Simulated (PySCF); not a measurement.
Molecule: SMILES COC(C)=O, C3H6O2.

Molfile (atoms numbered from 1):
```
C3H6O2
     RDKit          3D

 11 10  0  0  0  0  0  0  0  0999 V2000
    1.8079    0.3212    0.1604 C   0  0  0  0  0  0  0  0  0  0  0  0
    0.4472    0.2624    0.5467 O   0  0  0  0  0  0  0  0  0  0  0  0
   -0.4052   -0.1854   -0.3869 C   0  0  0  0  0  0  0  0  0  0  0  0
   -1.8118   -0.2170    0.1339 C   0  0  0  0  0  0  0  0  0  0  0  0
   -0.0558   -0.5187   -1.4877 O   0  0  0  0  0  0  0  0  0  0  0  0
    1.9438    0.9907   -0.7021 H   0  0  0  0  0  0  0  0  0  0  0  0
    2.3593    0.7041    1.0272 H   0  0  0  0  0  0  0  0  0  0  0  0
    2.1820   -0.6755   -0.1178 H   0  0  0  0  0  0  0  0  0  0  0  0
   -2.4968   -0.4893   -0.6764 H   0  0  0  0  0  0  0  0  0  0  0  0
   -2.0837    0.7611    0.5551 H   0  0  0  0  0  0  0  0  0  0  0  0
   -1.8869   -0.9536    0.9477 H   0  0  0  0  0  0  0  0  0  0  0  0
  1  2  1  0
  2  3  1  0
  3  4  1  0
  3  5  2  0
  1  6  1  0
  1  7  1  0
  1  8  1  0
  4  9  1  0
  4 10  1  0
  4 11  1  0
M  END
```

Geometry PBE0-D3(BJ)/def2-SVP throughout; GIAO in PySCF, gas phase, one conformer, non-relativistic; equivalent atoms averaged; basis pcSseg-2.

Q: How do the absolute shieldings σ depend on the functional? (ppm; last column core-seconds on 1 thread of an Arm Neoverse V1, shared host)

A: 
```tsv
functional	kind	C3	C1	C4	O5	O2	H6/H7/H8	H9/H10/H11	core-s
HF	Hartree–Fock	10.5	141.5	169.7	-94.9	185.8	28.22	29.73	13
LDA	LDA	-0.8	126.3	159.7	-119.1	126.2	27.18	28.82	30
PBE	GGA	3.1	125.5	158.5	-110.3	127.4	27.62	29.24	38
BLYP	GGA	-2.5	120.7	153.8	-113.1	124.2	27.77	29.40	37
BP86	GGA	3.1	125.2	158.0	-108.7	128.0	27.68	29.29	36
OPBE	GGA	14.5	131.1	163.7	-94.7	135.8	27.70	29.28	38
KT2	GGA	13.5	129.8	162.5	-87.9	136.1	27.65	29.26	38
KT3	GGA	14.2	128.6	161.2	-85.1	136.4	27.83	29.42	38
B97-D	GGA	6.6	125.2	157.9	-95.2	133.3	27.82	29.44	36
B3LYP	global hybrid	-1.1	125.5	157.6	-115.2	137.4	27.83	29.43	25
PBE0	global hybrid	4.6	130.9	162.6	-112.5	143.4	27.74	29.31	25
mPW1PW91	global hybrid	3.7	130.1	161.8	-113.8	142.7	27.79	29.36	25
WP04	global hybrid	-9.1	116.2	149.0	-116.3	126.3	28.14	29.65	37
B97-2	global hybrid	7.0	130.2	162.0	-102.8	143.9	27.86	29.42	39
BHandHLYP	global hybrid	1.8	131.7	162.4	-112.7	156.0	27.93	29.49	32
CAM-B3LYP	range-separated hybrid	-1.0	128.8	160.5	-113.1	146.9	27.76	29.36	43
wB97X-D	range-separated hybrid	3.3	130.8	162.1	-112.2	146.7	27.85	29.41	31
LC-wPBE	range-separated hybrid	2.7	134.1	165.2	-106.3	156.7	27.80	29.37	57
```

Q: Which nucleus moves most, in ppm?

A: O2 (ester alkoxy oxygen): from 124.2 ppm with BLYP to 185.8 ppm with HF. The smallest spread is 0.91 ppm, at H9/H10/H11. Proton shifts span only some 12 ppm, so a few tenths of a ppm matter as much there as several ppm in carbon.
